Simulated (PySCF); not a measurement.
## A failing input for PN⁺

```python
from pyscf import gto, dft

mol = gto.M(
    atom='P 0 0 0; N 0 0 1.638',
    basis='minao',
    charge=1,
    spin=1,
    symmetry=True,
    verbose=4,
)
mf = dft.UKS(mol, xc='wb97xd3x')
mf.kernel()
mf.dip_moment()
print('orbital energies (hartree):', [e[max(0, n-3):n+3].round(4) for e, n in zip(mf.mo_energy, mol.nelec)])
```

```bash
$ OMP_NUM_THREADS=1 python input.py
```

The log, shortened:

```
[earlier lines left out]
number electrons alpha = 11  beta = 10
XC library pyscf.dft.libxc version 7.0.0
    S. Lehtola, C. Steigemann, M. J.T. Oliveira, and M. A.L. Marques.,  SoftwareX 7, 1–5 (2018)
XC functionals = wb97xd3x
Traceback (most recent call last):
  File "input.py", line 12, in <module>
    mf.kernel()
  File "<string>", line 2, in kernel
  File "pyscf/scf/hf.py", line 2089, in scf
    self.dump_flags()
  File "pyscf/dft/uks_symm.py", line 38, in dump_flags
    rks.KohnShamDFT.dump_flags(self, verbose)
  File "pyscf/dft/rks.py", line 367, in dump_flags
    log.info(textwrap.indent('\n'.join(self._numint.libxc.xc_reference(self.xc)), '    '))
                                       ^^^^^^^^^^^^^^^^^^^^^^^^^^^^^^^^^^^^^^^^
  File "pyscf/dft/libxc.py", line 301, in xc_reference
    xc = _get_xc(xc_code)
         ^^^^^^^^^^^^^^^^
  File "pyscf/dft/libxc.py", line 1435, in _get_xc
    return _get_system_xc(xc_code, spin, omega)
           ^^^^^^^^^^^^^^^^^^^^^^^^^^^^^^^^^^^^
  File "pyscf/dft/libxc.py", line 1426, in _get_system_xc
    return XCFunctionalCache(xc_code, spin, omega)
           ^^^^^^^^^^^^^^^^^^^^^^^^^^^^^^^^^^^^^^^
  File "pyscf/dft/libxc.py", line 1279, in __init__
    self.hyb, fn_facs = parse_xc(xc_code)
                        ^^^^^^^^^^^^^^^^^
  File "pyscf/dft/libxc.py", line 686, in parse_xc
    parse_token(token, 'compound XC', search_xc_alias=True)
  File "pyscf/dft/libxc.py", line 637, in parse_token
    raise KeyError(f"LibXCFunctional: name '{key}' not found.")
KeyError: "LibXCFunctional: name 'WB97XD3X' not found."
```

Task: Which setting is at fault, why, and what does a mended input give?

Result: The functional (wb97xd3x): PySCF cannot read this functional name; any valid name cures it, and the edit below uses another functional. With this edit
```diff
- mf = dft.UKS(mol, xc='wb97xd3x')
+ mf = dft.UKS(mol, xc='revpbe')
```
the run finishes: E(SCF) = -395.446645 Eh, ⟨S²⟩ = 0.809.

The basis is very small, so the numbers show the basis as much as the system. The bond length is a typed value, not an optimised one. The dipole of an ion depends on the origin. No search for the lowest solution was made.
